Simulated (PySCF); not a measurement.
Job for PySCF: R-B3LYP/6-31G* on N2, a point of a bond scan (R = 0.982 Å).

```python
from pyscf import gto, scf, dft, mp
from pyscf.data.elements import chemcore

mol = gto.M(
    atom='''
    N    -0.00000000   -0.00000000   -0.54544860
    N     0.00000000    0.00000000    0.43635888
    ''',
    basis='6-31g*',
    cart=True,
    charge=0, spin=0, verbose=3, max_memory=1800)
mf = dft.RKS(mol, xc='b3lyp')
mf.conv_tol = 1e-8
mf.max_cycle = 100
mf.kernel()
if not mf.converged:
    mf = mf.newton().run(mf.mo_coeff, mf.mo_occ)
```

Output:

```
converged SCF energy = -109.464830166855
```

The run converged.

Cost: about 0.7 core-seconds (a rough figure).
